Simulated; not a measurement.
# How the elastic constant C11 of rock-salt NaI moves with the method

No measured value is used here.

Put these levels in order of the elastic constant C11 that they give for rock-salt NaI, smallest first: HSE06, LDA, PBEsol.

HSE06 (31.3 GPa), PBEsol (35.9 GPa), LDA (44.4 GPa)

Unless a cell is named, each level is at its own relaxed cell (LDA 30.66, PBEsol 32.82, HSE06 34.14 Å³/atom).

Each level is taken at its own relaxed cell. The program's density-functional and Hartree–Fock values are scalar-relativistic unless marked +SOC, with PAW data made under PBE.
